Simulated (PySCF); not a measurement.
Structure problem from calculated spectra and properties.

Formula: C3H5ClO.

- Dipole: 1.24 D [PBE0/def2-SVPD]
- UV, strongest line: among the 6 lowest singlet transitions: S3 at 6.55 eV (189 nm, f = 0.322) [TDDFT PBE0/def2-SVPD]
- 13C NMR: chemical shifts (computed TMS as zero) by class: 160.4 (1 C), 90.6 (1 C), 57.8 (1 C) ppm [GIAO PBE0/pcSseg-1]
- Rotational structure: rotational constants A, B, C: 5.259, 3.972, 2.299 GHz [GFN2-xTB]
- UV, first state: lowest singlet excitation: 5.73 eV (216 nm, f = 0.001) [TDDFT PBE0/def2-SVPD]
- Polarisability: 57.0 au [PBE0/def2-SVPD]

Gas-phase values; electronic properties from PySCF, density fitting. Levels stand in brackets. NMR shifts are as computed; neighbouring signals can stand in another order in a measured spectrum. The structure is a single GFN2-xTB conformer in the gas phase; no vibrational or solvent corrections. Each NMR value is the plain mean over a class of atoms that symmetry, rotation or inversion makes alike.

**Question.** What is the compound? Reason from the data.

**Answer.** Numbering: `[CH2:1]=[C:2]([Cl:3])[O:4][CH3:5]`. Its formula, C3H5ClO, gives 1 degree of unsaturation: 0 rings and 1 π bond in the structure found. 3 carbons fall into 3 classes; from least to most shielded: vinylic C–Cl carbon [C2] (160.4 ppm), terminal =CH2 carbon [C1] (90.6 ppm), methoxy carbon [C5] (57.8 ppm). By its constants the optimised geometry is an asymmetric top. Structure: `C=C(Cl)OC`. Computed isomers that give other values at the same levels: `ClC[C@@H]1CO1` (13C chemical shifts (computed TMS as zero) by class: 52.6 (1 C), 50.0 (1 C), 45.2 (1 C) ppm); `CCC(=O)Cl` (13C chemical shifts (computed TMS as zero) by class: 184.7 (1 C), 43.6 (1 C), 11.5 (1 C) ppm); `O=CCCCl` (13C chemical shifts (computed TMS as zero) by class: 204.1 (1 C), 54.0 (1 C), 44.6 (1 C) ppm). The assignments are read from this structure; whether some other isomer fits the data as well wasn't checked.

Conformer computed: `[CH2:1]=[C:2]([Cl:3])[O:4][CH3:5]`: C1–C2–O4–C5 172°.

Wall-clock times with 10 atoms in the input: PBE0/pcSseg-1 NMR shielding (4 runs), 7.7 to 16 s each; TDDFT PBE0/def2-SVPD, 15 s. They ran on one thread of Arm Neoverse V1 or Intel Xeon Platinum 8259CL (where recorded). Each time covers all that its run computed. Some hosts were shared with other jobs.
